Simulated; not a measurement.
input.yaml

```yaml
crystal:
  periodic: [false, false, false]
  atoms:
    - { symbol: F, position_ang: [-0.426182, -0.181859, 1.71866] }
    - { symbol: Si, position_ang: [0.052941, -0.279319, 0.173527] }
    - { symbol: S, position_ang: [-0.521646, 1.221723, -1.129571] }
    - { symbol: H, position_ang: [-0.030776, -1.708706, -0.224341] }
    - { symbol: H, position_ang: [0.975563, 0.874562, -0.579675] }
magnetization:
  spin_polarized: true
  initial_magnetization: 1
basis:
  gaussian: { orbitals: def2-SVP }
hamiltonian:
  xc: pbe0
  dispersion: d4
phonons: {}
```

Command:

```bash
$ dft run input.yaml --threads 1 --pin off --max-ram 2048MiB --backend cpu --events-out ev --progress --plain --runs-dir out
```

Hardware: 1 thread of Arm Neoverse N1, on a shared host.

Roughly how long does this run take, and how much memory?

76 s, with a peak of 0.14 GiB, for 0 ionic steps.
